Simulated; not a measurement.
Input and output for `CC(N)(F)F`.

```yaml
crystal:
  periodic: [false, false, false]
  atoms:
    - {symbol: C, position_ang: [-1.142073, -0.066752, 0.139680]}
    - {symbol: C, position_ang: [0.245937, 0.100856, -0.413116]}
    - {symbol: N, position_ang: [1.236166, 0.234069, 0.574455]}
    - {symbol: F, position_ang: [0.505411, -0.957643, -1.269722]}
    - {symbol: F, position_ang: [0.305678, 1.199173, -1.213900]}
    - {symbol: H, position_ang: [-1.398525, 0.797744, 0.750036]}
    - {symbol: H, position_ang: [-1.197368, -0.970113, 0.748324]}
    - {symbol: H, position_ang: [-1.845365, -0.155839, -0.687178]}
    - {symbol: H, position_ang: [2.153976, 0.309838, 0.153978]}
    - {symbol: H, position_ang: [1.219461, -0.542433, 1.220344]}
basis:
  gaussian: {orbitals: def2-mTZVPP}
hamiltonian: {xc: {name: PBEsol}}
accuracy: high
```

```sh
$ dft run in.yaml --threads 4 --pin off --events-out ev --progress --plain --max-ram 10444MiB
```

It prints (some lines left out):

```
Functional definition: PBEsol
2905 factors; integrals over basis functions are off by at most 3.8e-9 eV
mean field evaluation 1: about -9032.5115 eV, gradient 7.4e1 eV
mean field evaluation 2: about -9018.5629 eV, gradient 1.0e2 eV
mean field evaluation 4: about -9042.8747 eV, gradient 7.9e0 eV
mean field evaluation 8: about -9042.9695 eV, gradient 5.8e-1 eV
mean field evaluation 16: about -9042.9700 eV, gradient 3.1e-5 eV
mean field -9042.97003634 eV, -332.3230192903 hartree, gradient 1.2e-8 eV, S^2 0.000000; 0 other end points of the search recorded, 0 dependent functions left out
reference -9042.97003910 eV, -332.3230193917 hartree; 21, 21 occupied and 114, 114 virtual orbitals, 2905 factors
Total energy: -9042.97003910 eV, -332.3230193917 hartree
```

Run time 1.9 s (4 threads of an Intel Xeon 6975P-C on a shared host); peak host memory 0.49 GiB.
